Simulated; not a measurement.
Isomers of C$_{3}$H$_{6}$OS, relaxed with PBE0-D4/def2-TZVP; electronic energies, one conformer each and not always the lowest. Functionals use def2-TZVPP; CBS adds triple-zeta CCSD(T) − MP2 to the MP2 limit of def2-TZVPP and def2-QZVPP.

Task: Order them by energy at frozen-core CCSD(T)/CBS, lowest first. (An estimate is asked.)
A. `SCC1CO1`
B. `C1CSCO1`
C. `OC1CCS1`
D. `SC1COC1`

Result: B (0.0 kJ/mol), C (17.0 kJ/mol), A (81.4 kJ/mol), D (87.1 kJ/mol).

Task: How do PBE-D4, B3LYP, B3LYP-D4, ωB97M-V place them (kJ/mol, against `C1CSCO1`)? (Estimate.)

Result: The calculation gave: 
```
   isomer  PBE-D4  B3LYP  B3LYP-D4  ωB97M-V
`OC1CCS1`    16.0   20.7      21.3     17.5
`SC1COC1`    85.5   83.7      85.9     83.7
`SCC1CO1`    75.6   74.7      79.1     79.1
```

B3LYP here is the variant with VWN-RPA as its local correlation; programs differ in this.

Wall-clock times of runs on species here: CCSD(T)/def2-TZVPP single point (4 runs), 1.8 to 3.2 min each. They ran on 4 threads of Arm Neoverse V1 or Arm Neoverse V2. Shared hosts; development build.
